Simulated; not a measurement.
Reaction (SMILES): C1[CH-]C=C1 → [CH2-]C#CC

Wanted: isomerisation energy (electronic), in kcal/mol. Terms: 6-31G* and kin with 6d, 5d where marked; no dispersion term unless named; non-relativistic; no spin-orbit coupling. Ab initio and DFT rows: single points at B3LYP-D3(BJ) geometries. Anions need diffuse functions, which STO-3G, LANL2DZ, def2-SVP, cc-pVDZ and Pople sets without + lack.

```
species      coefficient  E at HF/6-31G*, Eh  E at PBE0/def2-TZVPD, Eh
-----------  -----------  ---------------------------  ---------------------------------
C1=CC[CH-]1           -1                   -154.20013                         -155.18288
[CH2-]C#CC            +1                   -154.23876                         -155.20498
```

 1 Eh = 627.5095 kcal/mol.

Question: Compute it at each level from the table.

Answer: 
- HF/6-31G*: the sum of coefficient times E is -0.03863 Eh, or -24.24 kcal/mol. Result: -24.2 kcal/mol.
- PBE0/def2-TZVPD: the sum of coefficient times E is -0.02210 Eh, or -13.87 kcal/mol. Result: -13.9 kcal/mol.
